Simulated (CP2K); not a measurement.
# C4H6 (2-butyne) at B3LYP/6-31G(d) (spherical functions)

What is the energy change on altering one bond length of C4H6 (2-butyne) at B3LYP/6-31G* (spherical functions)? 

The calculation is run with CP2K 2026.2.

1 further run of the same task is left out (it didn't finish).

## 1. The system as given

C4H6 has 10 atoms, charge 0, and is taken as a singlet. As SMILES, `CC#CC`. The coordinates come from a PBE0-D4/def2-TZVP relaxation.

Bond lengths: C1–C2 1.451 Å, C2–C3 1.202 Å, C3–C4 1.451 Å, C1–H5 1.093 Å, C1–H6 1.093 Å, C1–H7 1.093 Å, C4–H8 1.093 Å, C4–H9 1.093 Å, C4–H10 1.093 Å. Some angles: C1–C2–C3 180.0°, C2–C3–C4 180.0°, C2–C1–H5 111.1°, C2–C1–H6 111.1°, C2–C1–H7 111.1°, C3–C4–H8 111.1°, C3–C4–H9 111.1°, C3–C4–H10 111.1°, H5–C1–H6 107.8°, H5–C1–H7 107.8°.

## 2. The energy at B3LYP/6-31G(d) (spherical functions)

molecule.xyz

```xyz
10

C     -0.988400     1.211300    -1.318100
C     -0.283900     0.351000    -0.385600
C      0.299800    -0.361500     0.386500
C      1.005100    -1.221500     1.318700
H     -1.555600     0.623200    -2.044200
H     -1.691300     1.865400    -0.795800
H     -0.291300     1.844700    -1.872600
H      2.083000    -1.195200     1.139600
H      0.830200    -0.909200     2.351500
H      0.675500    -2.259300     1.223000
```

molecule.inp

```
&FORCE_EVAL
    METHOD QUICKSTEP
    &DFT
        BASIS_SET_FILE_NAME ./6_31gs.basis
        POTENTIAL_FILE_NAME POTENTIAL
        CHARGE 0
        MULTIPLICITY 1
        &QS
            METHOD GAPW
            EPS_DEFAULT 1.0E-10
        &END QS
        &MGRID
            CUTOFF 280
            REL_CUTOFF 50
            NGRIDS 4
        &END MGRID
        &POISSON
            PERIODIC NONE
            POISSON_SOLVER MULTIPOLE
        &END POISSON
        &SCF
            SCF_GUESS ATOMIC
            EPS_SCF 1.0E-07
            MAX_SCF 150
            ADDED_MOS 3
            &DIAGONALIZATION
                ALGORITHM STANDARD
            &END DIAGONALIZATION
            &MIXING
                METHOD DIRECT_P_MIXING
                ALPHA 0.4
            &END MIXING
        &END SCF
        &XC
            &XC_FUNCTIONAL
                &HYB_GGA_XC_B3LYP
                &END HYB_GGA_XC_B3LYP
            &END XC_FUNCTIONAL
            &HF
                FRACTION 0.2
                &SCREENING
                    EPS_SCHWARZ 1.0E-10
                    SCREEN_ON_INITIAL_P F
                &END SCREENING
                &INTERACTION_POTENTIAL
                    POTENTIAL_TYPE COULOMB
                &END INTERACTION_POTENTIAL
                &MEMORY
                    MAX_MEMORY 1050
                &END MEMORY
            &END HF
        &END XC
        &PRINT
            &MOMENTS
                PERIODIC F
                REFERENCE COM
                MAX_MOMENT 1
            &END MOMENTS
            &MO ON
                ENERGIES T
                OCCUPATION_NUMBERS T
                NDIGITS 6
                &EACH
                    QS_SCF 0
                &END EACH
                ADD_LAST NUMERIC
            &END MO
            &LOWDIN ON
            &END LOWDIN
            &HIRSHFELD OFF
            &END HIRSHFELD
        &END PRINT
    &END DFT
    &SUBSYS
        &CELL
            ABC [angstrom] 10.8 11.1 11.4
            PERIODIC NONE
        &END CELL
        &TOPOLOGY
            COORD_FILE_NAME molecule.xyz
            COORD_FILE_FORMAT XYZ
            &CENTER_COORDINATES
            &END CENTER_COORDINATES
        &END TOPOLOGY
        &KIND C
            BASIS_SET 6-31Gs
            POTENTIAL ALL
            LEBEDEV_GRID 194
            RADIAL_GRID 100
        &END KIND
        &KIND H
            BASIS_SET 6-31Gs
            POTENTIAL ALL
            LEBEDEV_GRID 194
            RADIAL_GRID 100
        &END KIND
    &END SUBSYS
&END FORCE_EVAL

&GLOBAL
    PROJECT molecule
    RUN_TYPE ENERGY
    PRINT_LEVEL MEDIUM
&END GLOBAL
```

On the command line:

```bash
$ OMP_NUM_THREADS=1 cp2k.psmp -i molecule.inp > molecule.out 2>&1
```

The log of the run:

```text
CP2K| version string:                                       CP2K version 2026.2
[...]
 GLOBAL| Method name                                                        CP2K
[...]
 GLOBAL| Run type                                                         ENERGY
[...]
 DFT| Spin restricted Kohn-Sham (RKS) calculation                            RKS
 DFT| Multiplicity                                                             1
[...]
 DFT| Charge                                                                   0
[...]
 FUNCTIONAL| HYB_GGA_XC_B3LYP:
[...]
 QS| Method:                                                                GAPW
[...]
 QS| Density cutoff [a.u.]:                                                140.0
[...]
 QS| Relative density cutoff [a.u.]:                                        25.0
[...]
                             - Atoms:                                         10
[...]
                             - Spherical basis functions:                     68
[...]
 Number of electrons:                                                         30
[...]
     1 P_Mix/Diag. 0.40E+00    2.7     0.44973784      -156.6988128602 -1.57E+02
[...]
    13 DIIS/Diag.  0.52E-07    1.7     0.00000007      -155.9743830367 -9.04E-12
  *** SCF run converged in    13 steps ***
[...]
  Overlap energy of the core charge distribution:               0.00007129636434
  Self energy of the core charge distribution:               -124.91383022942121
  Core Hamiltonian energy:                                    -26.20131669574815
  Hartree energy:                                              50.75254413105942
  Exchange-correlation energy:                                 -7.96004384354329
  Hartree-Fock Exchange energy:                                -4.57082197469436
[...]
                     Mulliken Population Analysis
 #  Atom  Element  Kind  Atomic population                           Net charge
       1     C        1          6.573725                             -0.573725
       2     C        1          5.951521                              0.048479
       3     C        1          5.951357                              0.048643
       4     C        1          6.573718                             -0.573718
       5     H        2          0.825021                              0.174979
       6     H        2          0.824998                              0.175002
       7     H        2          0.824980                              0.175020
       8     H        2          0.824767                              0.175233
       9     H        2          0.824979                              0.175021
      10     H        2          0.824933                              0.175067
 # Total charge                             30.000000                 -0.000000
[...]
  Dipole moment [Debye]
    X=  0.2718646E-02 Y= -0.1626470E-02 Z=  0.1640595E-02  Total=      0.0035676
 ENERGY| Total FORCE_EVAL ( QS ) energy [hartree]           -155.974383036690682
[...]
```

It took 24 s on 1 thread of Arm Neoverse V1, shared host; peak memory 0.78 GiB.

## 3. The distorted shape

mol.inp

```
&global
 project mol
 run_type ENERGY
 print_level MEDIUM
&end global
&force_eval
 method Quickstep
 &dft
  basis_set_file_name ./6_31gs.basis
  potential_file_name POTENTIAL
  charge 0
  multiplicity 1
  &qs
   method GAPW
   eps_default 1.0E-10
  &end qs
  &mgrid
   cutoff 280
   rel_cutoff 50
   ngrids 4
  &end mgrid
  &poisson
   periodic NONE
   poisson_solver MULTIPOLE
  &end poisson
  &scf
   scf_guess ATOMIC
   eps_scf 1.0E-07
   max_scf 40
   &ot ON
    minimizer CG
    preconditioner FULL_SINGLE_INVERSE
   &end ot
   &outer_scf
    eps_scf 1.0E-07
    max_scf 10
   &end outer_scf
  &end scf
  &xc
   &xc_functional
    &hyb_gga_xc_b3lyp
    &end hyb_gga_xc_b3lyp
   &end xc_functional
   &hf
    fraction 0.2
    &screening
     eps_schwarz 1.0E-10
     screen_on_initial_p F
    &end screening
    &interaction_potential
     potential_type COULOMB
    &end interaction_potential
    &memory
     max_memory 1050
    &end memory
   &end hf
  &end xc
  &print
   &moments
    periodic F
    reference COM
    max_moment 1
   &end moments
   &mo_cubes
    nlumo 3
    nhomo -1
    write_cube F
   &end mo_cubes
   &lowdin ON
   &end lowdin
   &hirshfeld OFF
   &end hirshfeld
  &end print
 &end dft
 &subsys
  &cell
   abc [angstrom] 11.6 12.2 12.5
   periodic NONE
  &end cell
  &coord
   C      4.193062     8.024416     4.218766
   C      5.742938     6.131784     6.270234
   C      6.326638     5.419284     7.042334
   C      7.031938     4.559284     7.974534
   H      3.625862     7.436316     3.492666
   H      3.490162     8.678516     4.741065
   H      4.890162     8.657816     3.664266
   H      8.109838     4.585584     7.795434
   H      6.857038     4.871584     9.007334
   H      6.702338     3.521484     7.878834
  &end coord
  &kind C
   basis_set 6-31Gs
   potential ALL
   lebedev_grid 194
   radial_grid 100
  &end kind
  &kind H
   basis_set 6-31Gs
   potential ALL
   lebedev_grid 194
   radial_grid 100
  &end kind
 &end subsys
&end force_eval
```

On the command line:

```bash
$ OMP_NUM_THREADS=1 cp2k.psmp mol.inp > mol.out
```

The log of the run:

```text
CP2K| version string:                                       CP2K version 2026.2
[...]
 GLOBAL| Method name                                                        CP2K
[...]
 GLOBAL| Run type                                                         ENERGY
[...]
 DFT| Spin restricted Kohn-Sham (RKS) calculation                            RKS
 DFT| Multiplicity                                                             1
[...]
 DFT| Charge                                                                   0
[...]
 FUNCTIONAL| HYB_GGA_XC_B3LYP:
[...]
 QS| Method:                                                                GAPW
[...]
 QS| Density cutoff [a.u.]:                                                140.0
[...]
 QS| Relative density cutoff [a.u.]:                                        25.0
[...]
                             - Atoms:                                         10
[...]
                             - Spherical basis functions:                     68
[...]
 Number of electrons:                                                         30
[...]
     1 OT CG       0.80E-01    2.6     0.53353579      -144.6016158021 -1.45E+02
[...]
    10 OT CG       0.28E-02    1.7     0.00000009      -155.7364154360 -2.84E-14
  *** SCF run converged in    10 steps ***
[...]
  Overlap energy of the core charge distribution:               0.00007094023056
  Self energy of the core charge distribution:               -124.91383022942121
  Core Hamiltonian energy:                                    -26.62584928141084
  Hartree energy:                                              51.27577746793823
  Exchange-correlation energy:                                 -7.79074528109218
  Hartree-Fock Exchange energy:                                -4.51286052634434
[...]
                     Mulliken Population Analysis
 #  Atom  Element  Kind  Atomic population                           Net charge
       1     C        1          6.375620                             -0.375620
       2     C        1          6.430670                             -0.430670
       3     C        1          5.764237                              0.235763
       4     C        1          6.552348                             -0.552348
       5     H        2          0.798624                              0.201376
       6     H        2          0.798554                              0.201446
       7     H        2          0.798665                              0.201335
       8     H        2          0.826850                              0.173150
       9     H        2          0.827280                              0.172720
      10     H        2          0.827152                              0.172848
 # Total charge                             30.000000                  0.000000
[...]
  Dipole moment [Debye]
    X= -0.1406219E+01 Y=  0.1717398E+01 Z= -0.1861034E+01  Total=      2.8966107
[...]
 HOMO - LUMO gap [eV] :    1.531772
 ENERGY| Total FORCE_EVAL ( QS ) energy [hartree]           -155.736415435997657
[...]
```

It took 7.9 min on 1 thread of Arm Neoverse V1, shared host; peak memory 0.83 GiB.

## 4. Outcome

Level: B3LYP/6-31G* (spherical functions).

| quantity | value |
| --- | --- |
| first shape: total energy | -155.97438 Eh |
| first shape: dipole moment | 0.00 D |
| first shape: HOMO energy | -6.54 eV |
| first shape: LUMO energy | 1.93 eV |
| first shape: HOMO–LUMO gap | 8.48 eV |
| distorted shape: total energy | -155.73642 Eh |
| distorted shape: dipole moment | 2.90 D |
| distorted shape: HOMO energy | -6.33 eV |
| distorted shape: LUMO energy | -4.80 eV |
| distorted shape: HOMO–LUMO gap | 1.53 eV |
| energy change with the C1–C2 bond stretched from 1.451 to 3.193 Å | 6.475 eV |

**Reading.** One bond (distorted shape) is far stretched, which a spin-restricted single reference describes badly; a broken-symmetry solution may lie lower. With the C1–C2 bond stretched from 1.451 to 3.193 Å the energy rises by 6.48 eV (625 kJ/mol). The first shape isn't relaxed at this level, so the change isn't measured from a minimum. A restricted reference can't describe the breaking bond well at this length.
